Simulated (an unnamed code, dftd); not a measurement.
System: C2H6O, charge 0, singlet. C2H6O (ethanol, SMILES CCO).
B3LYP-D3(BJ)/def2-TZVP minimum from the unnamed code:
```
C
H 1 1.0973
H 1 1.0973 2 107.69
O 1 1.4270 2 110.49 3 -120.76
H 4 0.9624 1 108.87 2 59.54
C 1 1.5131 2 110.09 3 120.04
H 6 1.0909 1 110.47 2 60.81
H 6 1.0909 7 108.30 1 -121.11
H 6 1.0917 7 108.54 8 -117.66
```

Wanted: enthalpy of formation at 298 K (by atomisation, with harmonic B3LYP-D3(BJ) thermal terms and the atoms' measured values of the G2/97 table; no spin-orbit terms), in kcal/mol. UHF or UKS for unpaired electrons; spin-orbit terms are left out. Cores are frozen in correlated methods. Rows without X2C or -DK are non-relativistic. CBS(X,Y): correlation extrapolated as X^-3, Hartree-Fock from the larger set. A bracket is a step between two methods taken in the basis named. Functionals run without relativity, which enters their misses. Double hybrids freeze cores in their MP2 part. '+ core + X2C': CCSD(T) terms for core correlation (cc-pwCVTZ) and scalar relativity (cc-pVTZ-DK). For partners of very few electrons the exact lower level stands in for a higher one.

Measured: -56.1 kcal/mol, -234.6 kJ/mol (Active Thermochemical Tables 1.112 (ions: stationary electron), as tabulated in the package chemicals); atomic spin-orbit terms, which the calculations lack, would raise the computed values.

```csv
level,program,enthalpy of formation at 298 K (kcal/mol),error against that value
HF/cc-pVQZ,unnamed code,157.9,214.0
PBE-D4/def2-TZVPD,unnamed code + dftd4,-68.1,-12.0
PBE/def2-TZVPD,unnamed code,-65.8,-9.7
r2SCAN-D4/def2-TZVPD,unnamed code + dftd4,-54.0,2.1
r2SCAN/def2-TZVPD,unnamed code,-53.4,2.7
r2SCANh-D4/def2-TZVPD,unnamed code + dftd4,-49.7,6.4
r2SCANh/def2-TZVPD,unnamed code,-49.2,6.9
B2PLYP-D3(BJ)/def2-TZVPD,unnamed code + dftd3,-46.4,9.7
MP2/cc-pVQZ,unnamed code,-56.7,-0.6
CCSD(T)/cc-pVTZ,unnamed code,-36.8,19.3
"CCSD(T)/CBS(cc-pVTZ,cc-pVQZ) + core + X2C",unnamed code,-57.1,-1.0
CCSDT(Q)/cc-pVDZ,unnamed code,3.0,59.1
"CCSD(T)/CBS(cc-pVTZ,cc-pVQZ) + [CCSDT(Q) - CCSD(T)]/cc-pVDZ + core + X2C",unnamed code,-57.5,-1.4
```
